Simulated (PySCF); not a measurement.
Which level of theory gave which numbers?

Species: maleimide, C₄H₃NO₂.
SMILES: `O=C1C=CC(=O)N1`

The closed-shell ground state was solved 4 times with PySCF (density fitting, gas phase), always in the pcSseg-2 basis (294 functions), with these functionals: B97-2, KT3, PBE0 and wB97X-D. Geometry: PBE0-D3(BJ)/def2-TZVP; no solvent, vibrations or thermal averaging.

```tsv
row	total energy (Eh)	HOMO (eV)	LUMO (eV)	dipole (D)
P	-364.8893	-6.65	-3.71	1.50
Q	-359.1778	-8.13	-2.87	1.63
R	-359.4473	-7.83	-2.91	1.62
S	-359.4525	-10.02	-1.09	1.68
```

Which functional belongs to which row?

P = KT3, Q = PBE0, R = B97-2, S = wB97X-D. By rising HOMO–LUMO gap: KT3 (GGA) 2.94 eV; B97-2 (global hybrid, 21 % exact exchange) 4.92 eV; PBE0 (global hybrid, 25 % exact exchange) 5.26 eV; wB97X-D (range-separated hybrid) 8.93 eV. Total energies of different functionals aren't bounds to one another; each is stationary for its own functional.

The pairwise dispersion term of wB97X-D wasn't added to the energies; at a given geometry it leaves orbitals and properties as they are.

Timing: 4 timed runs behind this (inputs of 10 atoms) took 16 to 21 s of wall time each, on 2 threads of Intel Xeon 6975P-C. Of these: B97-2/pcSseg-2 NMR shielding, 16 s; KT3/pcSseg-2 NMR shielding, 21 s. The times give a sense of scale, and aren't a controlled comparison. The hosts were shared with other jobs, which can slow a run.
